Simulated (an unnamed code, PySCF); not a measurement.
Molecule: sum formula H4BSiO, net charge 0, doublet state. It need not be the lowest isomer of its formula. SMILES: O[B][SiH3]
Structure (B3LYP-D3(BJ)/def2-TZVP (unnamed code) minimum search):
```xyz
7

O      1.7995    -0.4804     0.2395
B      0.8358     0.3859    -0.0750
Si    -1.1597     0.1237    -0.0975
H      2.7027    -0.1440     0.1831
H     -1.6638    -1.2240     0.2886
H     -1.6301     0.4243    -1.4721
H     -1.7482     1.1263     0.8242
```
Charge 0, spin multiplicity 2.


Quantity: enthalpy of formation at 298 K (from the atomisation energy, B3LYP-D3(BJ)/def2-TZVP harmonic zero-point and thermal terms from PySCF, and the atoms' enthalpies of formation in the G2/97 table, which holds older values for B and Si; no spin-orbit terms, and no core term in the frozen-core levels), in kcal/mol. Cores are frozen in the correlated levels unless marked. Open shells are spin-unrestricted. Spin-orbit coupling is left out. Non-relativistic. The coupled-cluster limit lacks core correlation, which all-electron functionals hold. Basis-set limits of correlation are two-point, X^-3; Hartree-Fock from the larger set.

```tsv
level	program	enthalpy of formation at 298 K (kcal/mol)	minus last row
HF/cc-pV(D+d)Z	unnamed code	140.0	143.4
HSE06/def2-TZVPD	unnamed code	-1.0	2.4
CAM-B3LYP-D3(BJ)/def2-TZVPD	unnamed code + dftd3	-8.5	-5.1
B2PLYP-D3(BJ)/def2-TZVPD	unnamed code + dftd3	0.6	4.0
PBE-QIDH/def2-TZVPD	unnamed code	3.5	6.9
CCSD(T)/cc-pwCVTZ	unnamed code	10.1	13.5
CCSD(T)/CBS(cc-pV(T+d)Z,cc-pV(Q+d)Z)	unnamed code	-3.4	0.0
```
